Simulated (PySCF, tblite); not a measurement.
# SiNH5: deprotonation, part 3 of 3

tblite 0.8.0 and PySCF 2.14.0. Atoms count from 0. The steps go on from the part before.

## Step 26: Single point (SiNH₄−, [NH-][SiH3], multiplicity 1): wavefunction

Geometry: PBE0-D3(BJ)/ma-def2-SVP.

The job: settings as JSON, then the geometry in Å.

```
{"job": {"kind": "sp", "xc": "MP2", "basis": "ma-def2-TZVP", "grid": 2}, "charge": -1, "multiplicity": 1}
N      1.115279    -0.081474    -0.227184
Si    -0.544961     0.056590    -0.066714
H      1.480584    -1.018813    -0.049238
H     -1.230863    -0.238541     1.289413
H     -1.001302     1.479641    -0.340860
H     -1.492441    -0.759706    -0.978906
```

With the program's defaults for keys left out, this is: wavefunction single point, frozen core, gas phase.

Standard output:

```text
final grid: 44408 points
cycle   1  E = -345.6444527169  dE = -2.935e-01  |g| = 5.056e-01  |ddm| = 1.646e+00
cycle   2  E = -345.6825506044  dE = -3.810e-02  |g| = 4.013e-01  |ddm| = 6.970e-01
cycle   3  E = -345.7192893813  dE = -3.674e-02  |g| = 3.865e-02  |ddm| = 2.873e-01
cycle   4  E = -345.7201165157  dE = -8.271e-04  |g| = 8.036e-03  |ddm| = 7.185e-02
cycle   5  E = -345.7201701104  dE = -5.359e-05  |g| = 2.648e-03  |ddm| = 1.731e-02
cycle   6  E = -345.7201780881  dE = -7.978e-06  |g| = 1.085e-03  |ddm| = 5.617e-03
cycle   7  E = -345.7201795681  dE = -1.480e-06  |g| = 3.306e-04  |ddm| = 3.075e-03
cycle   8  E = -345.7201796862  dE = -1.182e-07  |g| = 8.501e-05  |ddm| = 9.926e-04
cycle   9  E = -345.7201796939  dE = -7.614e-09  |g| = 2.626e-05  |ddm| = 2.481e-04
converged SCF energy = -345.7201796939
E(HF, exact integrals) = -345.7202132694
E(MP2) = -346.0760579728
```

Run time: 1.8 s. Hardware: 1 thread of Intel Xeon Platinum 8259CL at 2.50GHz, shared host.

## Step 27: Single point (SiNH4−, N[SiH2-], multiplicity 1): wavefunction

Geometry: PBE0-D3(BJ)/ma-def2-SVP.

The job: settings as JSON, then the geometry in Å.

```
{"job": {"kind": "sp", "xc": "MP2", "basis": "ma-def2-TZVP", "grid": 2}, "charge": -1, "multiplicity": 1}
N      1.116417     0.148112    -0.039195
Si    -0.713323     0.306730     0.159107
H      1.572440    -0.193761     0.801464
H      1.460763    -0.397704    -0.826343
H     -0.997531     1.152059    -1.110798
H     -1.218047    -1.019464    -0.508782
```

With the program's defaults for keys left out, this is: wavefunction single point, frozen core, gas phase.

Standard output:

```text
final grid: 44408 points
cycle   1  E = -345.6781727511  dE = -2.974e-01  |g| = 3.183e-01  |ddm| = 1.661e+00
cycle   2  E = -345.7105410695  dE = -3.237e-02  |g| = 1.631e-01  |ddm| = 6.434e-01
cycle   3  E = -345.7169163239  dE = -6.375e-03  |g| = 4.136e-02  |ddm| = 1.738e-01
cycle   4  E = -345.7177398307  dE = -8.235e-04  |g| = 1.007e-02  |ddm| = 1.053e-01
cycle   5  E = -345.7178372925  dE = -9.746e-05  |g| = 3.387e-03  |ddm| = 5.056e-02
cycle   6  E = -345.7178529805  dE = -1.569e-05  |g| = 1.136e-03  |ddm| = 2.655e-02
cycle   7  E = -345.7178556655  dE = -2.685e-06  |g| = 3.264e-04  |ddm| = 1.455e-02
cycle   8  E = -345.7178558997  dE = -2.342e-07  |g| = 7.439e-05  |ddm| = 4.961e-03
cycle   9  E = -345.7178559093  dE = -9.601e-09  |g| = 1.656e-05  |ddm| = 7.952e-04
converged SCF energy = -345.7178559093
E(HF, exact integrals) = -345.7178684683
E(MP2) = -346.0671318769
```

It took 1.9 s on 1 thread of Intel Xeon Platinum 8259CL at 2.50GHz, shared host.

## Step 28: Deprotonation: MP2/ma-def2-TZVP

This step combines the energies above: geometries from PBE0-D3(BJ)/ma-def2-SVP, zero-point and thermal terms from PBE0-D3(BJ)/ma-def2-SVP.

The job: settings as JSON, then the geometry in Å.

```
{"job": {"kind": "ac", "geom": {"xc": "PBE0", "basis": "ma-def2-SVP", "d3": "d3bj", "grid": 1}, "hess": 1, "level": {"xc": "MP2", "basis": "ma-def2-TZVP"}}, "charge": 0, "multiplicity": 1}
N      1.055517    -0.092429    -0.157502
Si    -0.666515     0.088816    -0.011519
H      1.681413     0.577487     0.274322
H      1.476179    -1.013962    -0.184520
H     -1.235557    -0.229979     1.340566
H     -1.001407     1.510654    -0.318345
H     -1.305909    -0.830285    -0.998581
```

Output (the driver's rows laid out field by field):

```text
deprotonation site by site, MP2/ma-def2-TZVP // PBE0-D3(BJ)/ma-def2-SVP

row 1
  formula                 H4NSi
  charge                  -1
  multiplicity            1
  smiles                  [NH-][SiH3]
  kept                    yes
  pieces                  1
  point_group             Cs
  atom                    0
  element                 N
  electronic              1598.61
  enthalpy                1565.5
  free_energy             1536.17
  share_gas               1.0

row 2
  formula                 H4NSi
  charge                  -1
  multiplicity            1
  smiles                  N[SiH2-]
  kept                    yes
  pieces                  1
  point_group             C1
  atom                    1
  element                 Si
  electronic              1622.04
  enthalpy                1598.57
  free_energy             1568.29
  share_gas               2.359e-06
```

Wall time 6 s (1 thread of Intel Xeon Platinum 8259CL at 2.50GHz, shared host).

Energy needed to remove a proton (kJ/mol, gas phase, 298 K for the thermal columns):

| site | product | electronic | enthalpy | free energy |
| --- | --- | --- | --- | --- |
| N0 | [NH-][SiH3] | 1598.6 | 1565.5 | 1536.2 |
| Si1 | N[SiH2-] | 1622.0 | 1598.6 | 1568.3 |

## Step 29: Single point (SiNH5): HF/ma-def2-TZVP

Geometry: PBE0-D3(BJ)/ma-def2-SVP.

The job: settings as JSON, then the geometry in Å.

```
{"job": {"kind": "sp", "xc": "HF", "basis": "ma-def2-TZVP", "grid": 2}, "charge": 0, "multiplicity": 1}
N      1.055517    -0.092429    -0.157502
Si    -0.666515     0.088816    -0.011519
H      1.681413     0.577487     0.274322
H      1.476179    -1.013962    -0.184520
H     -1.235557    -0.229979     1.340566
H     -1.001407     1.510654    -0.318345
H     -1.305909    -0.830285    -0.998581
```

Standard output:

```text
final grid: 49784 points
cycle   1  E = -346.3194627936  dE = -2.105e-01  |g| = 2.831e-01  |ddm| = 1.691e+00
cycle   2  E = -346.3447102991  dE = -2.525e-02  |g| = 9.779e-02  |ddm| = 2.814e-01
cycle   3  E = -346.3472855301  dE = -2.575e-03  |g| = 4.136e-02  |ddm| = 8.088e-02
cycle   4  E = -346.3477824264  dE = -4.969e-04  |g| = 6.308e-03  |ddm| = 3.400e-02
cycle   5  E = -346.3477995661  dE = -1.714e-05  |g| = 1.369e-03  |ddm| = 6.780e-03
cycle   6  E = -346.3478008047  dE = -1.239e-06  |g| = 3.754e-04  |ddm| = 2.165e-03
cycle   7  E = -346.3478009126  dE = -1.079e-07  |g| = 9.201e-05  |ddm| = 7.437e-04
cycle   8  E = -346.3478009199  dE = -7.359e-09  |g| = 2.155e-05  |ddm| = 2.033e-04
converged SCF energy = -346.3478009199
```

Run time: 0.5 s. Hardware: 1 thread of Intel Xeon Platinum 8259CL at 2.50GHz, shared host.

## Step 30: Single point (SiNH4−, [NH-][SiH3], multiplicity 1): HF/ma-def2-TZVP

Geometry: PBE0-D3(BJ)/ma-def2-SVP.

The job: settings as JSON, then the geometry in Å.

```
{"job": {"kind": "sp", "xc": "HF", "basis": "ma-def2-TZVP", "grid": 2}, "charge": -1, "multiplicity": 1}
N      1.115279    -0.081474    -0.227184
Si    -0.544961     0.056590    -0.066714
H      1.480584    -1.018813    -0.049238
H     -1.230863    -0.238541     1.289413
H     -1.001302     1.479641    -0.340860
H     -1.492441    -0.759706    -0.978906
```

Standard output:

```text
final grid: 44408 points
cycle   1  E = -345.6444527169  dE = -2.935e-01  |g| = 5.056e-01  |ddm| = 1.646e+00
cycle   2  E = -345.6825506044  dE = -3.810e-02  |g| = 4.013e-01  |ddm| = 6.970e-01
cycle   3  E = -345.7192893813  dE = -3.674e-02  |g| = 3.865e-02  |ddm| = 2.873e-01
cycle   4  E = -345.7201165157  dE = -8.271e-04  |g| = 8.036e-03  |ddm| = 7.185e-02
cycle   5  E = -345.7201701104  dE = -5.359e-05  |g| = 2.648e-03  |ddm| = 1.731e-02
cycle   6  E = -345.7201780881  dE = -7.978e-06  |g| = 1.085e-03  |ddm| = 5.617e-03
cycle   7  E = -345.7201795681  dE = -1.480e-06  |g| = 3.306e-04  |ddm| = 3.075e-03
cycle   8  E = -345.7201796862  dE = -1.182e-07  |g| = 8.501e-05  |ddm| = 9.926e-04
cycle   9  E = -345.7201796939  dE = -7.614e-09  |g| = 2.626e-05  |ddm| = 2.481e-04
converged SCF energy = -345.7201796939
```

Wall time 0.44 s (1 thread of Intel Xeon Platinum 8259CL at 2.50GHz, shared host).

## Step 31: Single point (SiNH₄−, N[SiH2-], multiplicity 1): HF/ma-def2-TZVP

Geometry: PBE0-D3(BJ)/ma-def2-SVP.

The job: settings as JSON, then the geometry in Å.

```
{"job": {"kind": "sp", "xc": "HF", "basis": "ma-def2-TZVP", "grid": 2}, "charge": -1, "multiplicity": 1}
N      1.116417     0.148112    -0.039195
Si    -0.713323     0.306730     0.159107
H      1.572440    -0.193761     0.801464
H      1.460763    -0.397704    -0.826343
H     -0.997531     1.152059    -1.110798
H     -1.218047    -1.019464    -0.508782
```

Standard output:

```text
final grid: 44408 points
cycle   1  E = -345.6781727511  dE = -2.974e-01  |g| = 3.183e-01  |ddm| = 1.661e+00
cycle   2  E = -345.7105410695  dE = -3.237e-02  |g| = 1.631e-01  |ddm| = 6.434e-01
cycle   3  E = -345.7169163239  dE = -6.375e-03  |g| = 4.136e-02  |ddm| = 1.738e-01
cycle   4  E = -345.7177398307  dE = -8.235e-04  |g| = 1.007e-02  |ddm| = 1.053e-01
cycle   5  E = -345.7178372925  dE = -9.746e-05  |g| = 3.387e-03  |ddm| = 5.056e-02
cycle   6  E = -345.7178529805  dE = -1.569e-05  |g| = 1.136e-03  |ddm| = 2.655e-02
cycle   7  E = -345.7178556655  dE = -2.685e-06  |g| = 3.264e-04  |ddm| = 1.455e-02
cycle   8  E = -345.7178558997  dE = -2.342e-07  |g| = 7.439e-05  |ddm| = 4.961e-03
cycle   9  E = -345.7178559093  dE = -9.601e-09  |g| = 1.656e-05  |ddm| = 7.952e-04
converged SCF energy = -345.7178559093
```

Wall time 0.44 s (1 thread of Intel Xeon Platinum 8259CL at 2.50GHz, shared host).

## Step 32: Deprotonation: HF/ma-def2-TZVP

This step combines the energies above: geometries from PBE0-D3(BJ)/ma-def2-SVP, zero-point and thermal terms from PBE0-D3(BJ)/ma-def2-SVP.

The job: settings as JSON, then the geometry in Å.

```
{"job": {"kind": "ac", "geom": {"xc": "PBE0", "basis": "ma-def2-SVP", "d3": "d3bj", "grid": 1}, "hess": 1, "level": {"xc": "HF", "basis": "ma-def2-TZVP"}}, "charge": 0, "multiplicity": 1}
N      1.055517    -0.092429    -0.157502
Si    -0.666515     0.088816    -0.011519
H      1.681413     0.577487     0.274322
H      1.476179    -1.013962    -0.184520
H     -1.235557    -0.229979     1.340566
H     -1.001407     1.510654    -0.318345
H     -1.305909    -0.830285    -0.998581
```

Output (the driver's rows laid out field by field):

```text
deprotonation site by site, HF/ma-def2-TZVP // PBE0-D3(BJ)/ma-def2-SVP

row 1
  formula                 H4NSi
  charge                  -1
  multiplicity            1
  smiles                  [NH-][SiH3]
  kept                    yes
  pieces                  1
  point_group             Cs
  atom                    0
  element                 N
  electronic              1647.82
  enthalpy                1614.72
  free_energy             1585.38
  share_gas               0.9974

row 2
  formula                 H4NSi
  charge                  -1
  multiplicity            1
  smiles                  N[SiH2-]
  kept                    yes
  pieces                  1
  point_group             C1
  atom                    1
  element                 Si
  electronic              1653.92
  enthalpy                1630.45
  free_energy             1600.17
  share_gas               0.002557
```

It took 1.6 s on 1 thread of Intel Xeon Platinum 8259CL at 2.50GHz, shared host.

Energy needed to remove a proton (kJ/mol, gas phase, 298 K for the thermal columns):

| site | product | electronic | enthalpy | free energy |
| --- | --- | --- | --- | --- |
| N0 | [NH-][SiH3] | 1647.8 | 1614.7 | 1585.4 |
| Si1 | N[SiH2-] | 1653.9 | 1630.5 | 1600.2 |

## Step 33: Outcome

This closing draws on all 3 parts.

| quantity | value |
| --- | --- |
| strongest single infrared mode (GFN2-xTB) | 2282 cm⁻¹, 446 km/mol |
| zero-point energy (GFN2-xTB) | 30.4 kcal/mol |
| point group | Cs |
| rotational constants (main isotopes) | 67.88, 12.48, 12.05 GHz |
| ΔH of deprotonation, N0 (M06-2X/ma-def2-TZVP) | 1577.4 kJ/mol |
| ΔH of deprotonation, Si1 (M06-2X/ma-def2-TZVP) | 1591.4 kJ/mol |
| ΔH of deprotonation, N0 (CCSD(T)/ma-def2-TZVP) | 1576.4 kJ/mol |
| ΔH of deprotonation, Si1 (CCSD(T)/ma-def2-TZVP) | 1597.1 kJ/mol |
| ΔH of deprotonation, N0 (MP2/ma-def2-TZVP) | 1565.5 kJ/mol |
| ΔH of deprotonation, Si1 (MP2/ma-def2-TZVP) | 1598.6 kJ/mol |
| ΔH of deprotonation, N0 (HF/ma-def2-TZVP) | 1614.7 kJ/mol |
| ΔH of deprotonation, Si1 (HF/ma-def2-TZVP) | 1630.5 kJ/mol |

In words: All 15 modes are real, so the xTB geometry is a minimum. GFN2-xTB is a fitted tight-binding method: band positions and strengths are rough. Its intensities can rank the bands wrongly. Over 3 steps the energy fell by 0.056 eV; of the close pairs, Si1–H6 changed most, 1.461 to 1.493 Å (PBE0/ma-def2-SVP). At M06-2X/ma-def2-TZVP the ΔH of deprotonation runs from 1577.4 kJ/mol (N0) to 1591.4 kJ/mol (Si1). At CCSD(T)/ma-def2-TZVP the ΔH of deprotonation runs from 1576.4 kJ/mol (N0) to 1597.1 kJ/mol (Si1). At MP2/ma-def2-TZVP the ΔH of deprotonation runs from 1565.5 kJ/mol (N0) to 1598.6 kJ/mol (Si1). At HF/ma-def2-TZVP the ΔH of deprotonation runs from 1614.7 kJ/mol (N0) to 1630.5 kJ/mol (Si1).
